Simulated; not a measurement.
Species: CH2N, charge 0, doublet. CH2N (SMILES C=[N], doublet).
wB97X-D3(BJ)/def2-SVP geometry:
```xyz
4

C     -0.3838    -0.1160     0.3043
N      0.5649     0.1707    -0.4480
H     -0.2808    -0.0778     1.4078
H     -1.3710    -0.4213    -0.0980
```
Charge 0, spin multiplicity 2.

Hartree-Fock and CCSD correlation energies in hartree. Open shells are spin-unrestricted; no spin-orbit coupling. Correlated methods leave the cores frozen. No relativity. The UHF reference of CH2N (C=[N], doublet) is spin-contaminated (<S^2> up to 0.20 over the pure value in the sets run).

```
basis    X      E(HF)  E(corr, CCSD)
-------  -  ---------  -------------
cc-pVTZ  3  -93.46545       -0.34238
cc-pVQZ  4  -93.47193       -0.36074
cc-pV5Z  5  -93.47344       withheld
```

Q: Fit E(corr) = E∞ + A/X³ to X = 3 and 4, predict X = 5, and compare with the run.

A: A = (-0.34238 - (-0.36074))/(1/27 - 1/64) = 0.8575; E∞ = -0.36074 - A/64 = -0.37414; at X = 5, E∞ + A/125 = -0.36728. The run gave -0.36683, 0.45 mEh above the prediction. The same form on X = 4 and 5 gives E∞ = -0.37322, 0.92 mEh above the first estimate.
